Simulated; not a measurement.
Starting geometry of a relaxation: Acetylene (intended: bonds C1–C2, C1–H3, C2–H4), bond C2-H4 stretched by 0.5 A.

```xyz
4

C     -0.6752     0.0965    -0.2367
C      0.4414    -0.0631     0.1547
H     -1.6567     0.2369    -0.5806
H      1.8905    -0.2704     0.6625
```
Charge 0, spin multiplicity 3.

Level of theory: frozen-core CCSD(T)/def2-TZVP, unrestricted.

Convergence was not reached. Cause: geometry relaxation stalled after 67 steps at max|allowed force component| = 5.27e-1 eV/Å: a line search along the steepest descent rejected every trial down to a displacement of 8.8e-6 Å, where the energy changed by +6.93e-1 eV against the -9.09e-6 eV the forces predict: the energy disagrees with the forces at that scale, which further steps cannot mend.

It made 67 energy evaluations.
